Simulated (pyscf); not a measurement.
# Routes from H₃C–CH₂–CH₂–CH=O

Candidate steps break at most two bonds and form at most two. Each was searched with GFN2-xTB (tblite) first. Optimised with ωB97X-D3(BJ)/def2-SVP in PySCF. Energies: ωB97M-D3(BJ)/def2-TZVP, eV, from the reactant's lowest minimum found, singlet surface; ΔG‡ with ideal gas, 1 atm, RRHO with modes under 100 cm⁻¹ raised to 100, one conformer, R ln 2 for chiral ones without a mode under 150 cm⁻¹.

```
products                                type   ΔE‡     ΔE  ΔG‡ 298 K  ΔG‡ 900 K  ν‡ (cm⁻¹)
-----------------------------  -------------  ----  -----  ---------  ---------  ---------
H₃C–CH=O + H₂C=CH₂               elimination  4.46  +1.14       4.26       4.24       513i
cyclic C₄H₈O (SMILES C1CCOC1)  rearrangement  4.63  +0.24       4.55       4.68       824i
```

Under all of these lies the exit to •H₂C–CH=O + •H₂C–CH₃ (no saddle counted: cutting one bond costs +3.78 eV at ωB97M-D3(BJ)/def2-TZVP). Plain bond fissions and candidates not yet searched are not listed, and one of them may be faster. Each barrier is that of the saddle found; lower ones may exist. 2 of the closed-shell references are unstable towards spin polarisation; treat their single-reference values with care.
